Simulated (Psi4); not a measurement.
# PBE/cc-pVTZ (ints tolerance 1e-08, sweep point 4) run of HBS (hydrogen boron sulfide)

Aim: the vertical singlet–triplet gap of HBS (hydrogen boron sulfide) at PBE/cc-pVTZ (ints tolerance 1e-08, sweep point 4), from 2 runs. 

Program for the calculation: Psi4 1.11.

4 further runs of the same task are left out: 4 set aside as unsound or not needed.

### Step 1. Starting point

HBS has 3 atoms, charge 0, and is taken as a singlet. As SMILES, `B=S`. The shape is that of a GFN2-xTB optimisation.

Bond lengths: B1–S2 1.592 Å, B1–H3 1.144 Å. Angles: S2–B1–H3 179.9°.

### Step 2. The energy at PBE/cc-pVTZ (ints tolerance 1e-08, sweep point 4)

Input file bhs.in:

```
memory 1600 mb

molecule geom {
  0 1
  B     -0.041030    -0.016100     0.142540
  S      0.395320     0.146510    -1.379660
  H     -0.354300    -0.130410     1.237110
  symmetry c1
}

set {
  puream               true
  scf_type             direct
  dft_radial_points    99
  dft_spherical_points 590
  ints_tolerance       1e-08
  maxiter              60
}

e_tot, wfn = energy('pbe/cc-pVTZ', return_wfn=True)
print_variables()
```

Command:

```console
$ psi4 bhs.in bhs.out -n 1
```

bhs.out:

```text
[...]
  Running in c1 symmetry.
[...]
  Nuclear repulsion =   32.001458659151062
[...]
  Multiplicity = 1
[...]
  Nalpha       = 11
  Nbeta        = 11
[...]
    Number of basis functions: 78
[...]
   @DF-RKS iter   1:  -423.28300899434811   -1.73024e-01   6.90421e-03 ADIIS/DIIS
[...]
   @RKS iter  10:  -423.45813042392285   -7.24867e-09   1.60026e-07 DIIS
[...]
    Orbital Energies [Eh]
    ---------------------
    Doubly Occupied:
       1A    -88.081344     2A     -7.682741     3A     -6.559668
       4A     -5.701463     5A     -5.701463     6A     -5.701108
       7A     -0.667314     8A     -0.437501     9A     -0.343234
      10A     -0.272741    11A     -0.272741
[...]
  @RKS Final Energy:  -423.45813042392285
   => Energetics <=
    Nuclear Repulsion Energy =             32.0014586591510621
    One-Electron Energy =                -646.9099825933900547
    Two-Electron Energy =                 221.3008990719685585
    DFT Exchange-Correlation Energy =     -29.8505055616523727
    Empirical Dispersion Energy =           0.0000000000000000
    VV10 Nonlocal Energy =                  0.0000000000000000
    Total Energy =                       -423.4581304239228530
[...]
 Multipole Moments:
 ------------------------------------------------------------------------------------
     Multipole            Electronic (a.u.)      Nuclear  (a.u.)        Total (a.u.)
 ------------------------------------------------------------------------------------
 L = 1.  Multiply by 2.5417464519 to convert [e a0] to [Debye]
 Dipole X            :          0.5595139           -1.0368395           -0.4773255
 Dipole Y            :          0.0560407           -0.1057839           -0.0497432
 Dipole Z            :         -0.0000000            0.0000000           -0.0000000
 Magnitude           :                                                    0.4799105
[...]
```

Run time: 8.1 s. Hardware: 1 thread of Intel Xeon 6975P-C (Granite Rapids), shared host; peak memory 0.69 GiB.

### Step 3. The triplet

Input file job.inp:

```
memory 1600 mb

molecule {
  0 3
  B     -0.041030    -0.016100     0.142540
  S      0.395320     0.146510    -1.379660
  H     -0.354300    -0.130410     1.237110
  symmetry c1
}

set basis cc-pVTZ
set reference uks
set puream true
set scf_type direct
set dft_radial_points 99
set dft_spherical_points 590
set ints_tolerance 1e-08
set maxiter 150

energy("pbe")
```

Command:

```console
$ psi4 -n 1 job.inp job.out
```

job.out:

```text
[...]
  Running in c1 symmetry.
[...]
  Nuclear repulsion =   32.001458659151062
[...]
  Multiplicity = 3
[...]
  Nalpha       = 12
  Nbeta        = 10
[...]
    Number of basis functions: 78
[...]
   @DF-UKS iter   1:  -423.10229535453476    7.68952e-03   6.89442e-03 ADIIS/DIIS
[...]
   @UKS iter  11:  -423.28766909750232   -1.93074e-08   3.23246e-07 DIIS
[...]
   @S^2 Observed:                2.007982683E+00
[...]
    Orbital Energies [Eh]
    ---------------------
    Alpha Occupied:
       1A    -88.137053     2A     -7.736735     3A     -6.528315
       4A     -5.765065     5A     -5.752383     6A     -5.751427
       7A     -0.724708     8A     -0.430004     9A     -0.361035
      10A     -0.343893    11A     -0.306499    12A     -0.111746
    Alpha Virtual:
      13A     -0.080764    14A      0.024217    15A      0.094806
      16A      0.128984    17A      0.132484    18A      0.148164
      19A      0.149950    20A      0.223958    21A      0.226809
      22A      0.257352    23A      0.278513    24A      0.319669
      25A      0.320676    26A      0.340505    27A      0.421663
[...]
  @UKS Final Energy:  -423.28766909750232
   => Energetics <=
    Nuclear Repulsion Energy =             32.0014586591510621
    One-Electron Energy =                -646.0831918738933837
    Two-Electron Energy =                 220.6717396791629824
    DFT Exchange-Correlation Energy =     -29.8776755619229348
    Empirical Dispersion Energy =           0.0000000000000000
    VV10 Nonlocal Energy =                  0.0000000000000000
    Total Energy =                       -423.2876690975023166
[...]
 Multipole Moments:
 ------------------------------------------------------------------------------------
     Multipole            Electronic (a.u.)      Nuclear  (a.u.)        Total (a.u.)
 ------------------------------------------------------------------------------------
 L = 1.  Multiply by 2.5417464519 to convert [e a0] to [Debye]
 Dipole X            :          1.2747014           -1.0368395            0.2378619
 Dipole Y            :          0.1317055           -0.1057839            0.0259216
 Dipole Z            :         -0.0000000            0.0000000           -0.0000000
 Magnitude           :                                                    0.2392701
[...]
```

Wall time 10 s (1 thread of Intel Xeon 6975P-C (Granite Rapids), shared host); peak memory 0.69 GiB.

### Step 4. Outcome

Level: PBE/cc-pVTZ (ints tolerance 1e-08, sweep point 4).

| quantity | value |
| --- | --- |
| singlet: total energy | -423.45813 Eh |
| singlet: dipole moment | 1.22 D |
| singlet: HOMO energy | -7.42 eV |
| singlet: LUMO energy | -2.07 eV |
| singlet: HOMO–LUMO gap | 5.35 eV |
| triplet: total energy | -423.28767 Eh |
| triplet: dipole moment | 0.61 D |
| triplet: HOMO energy (highest over α and β) | -3.04 eV |
| triplet: ⟨S²⟩ | 2.008 |
| vertical energy of the triplet above the singlet | 4.638 eV |

In words: At this shape the triplet lies 4.64 eV (107 kcal/mol) above the singlet.
